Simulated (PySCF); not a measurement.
Energy profile

The step: C₂H₃Cl₂F (FC(Cl)CCl) → C₂H₂Cl₂ (ClC=CCl) + HF; bonds formed: F1–H8; bonds broken: F1–C2, C5–H8 (atoms numbered as in the saddle structure below).

```
8
angstrom
F 1.0654 -1.2442 -0.7464
C 0.3368 0.5113 -0.3703
Cl -0.3218 1.0134 -1.8276
H 1.3422 0.8610 -0.1781
C -0.4222 -0.0501 0.6798
Cl -2.1468 -0.1702 0.5536
H -0.0709 0.1642 1.6835
H 0.2172 -1.0853 0.2055
```

Electronic energies by CCSD(T) at an estimated basis limit (MP2 extrapolated from triple and quadruple zeta, plus CCSD(T) − MP2 in triple zeta), on PBE0-D4/def2-TZVP structures; C2H3Cl2F, closed shell; no counterpoise correction. Program: PySCF 2.14 with density fitting (its default auxiliary sets; JK sets also for MP2 and CCSD(T)). Basis: def2-TZVPP and def2-QZVPP. Cores are frozen in the correlated methods. Extrapolation: Hartree–Fock as exp(−7.88 √X), correlation as X^−2.97.

(1) Give the profile in kJ/mol, counted from the start structure. (An estimate is asked for; the value comes from the calculation.)

The T1 diagnostic stays at or below 0.019.

## Answers

(1) By the calculation:
| point | kJ/mol |
| --- | --- |
| start structure | 0.0 |
| saddle | 283.7 |
| end structure | 46.6 |
| separated: HF (F1, H8; singlet) + C2H2Cl2 (linked as [Cl][CH][CH][Cl]; C2, Cl3, H4, C5, Cl6, H7; singlet) | 56.2 |

For scale, one of the runs: CCSD(T)/def2-TZVPP, 219 basis functions, launched by `OMP_NUM_THREADS=4 python run.py`. Hardware: 4 CPU threads of an Arm Neoverse V2, shared host. Wall time 14 min; peak host memory 4 GiB.
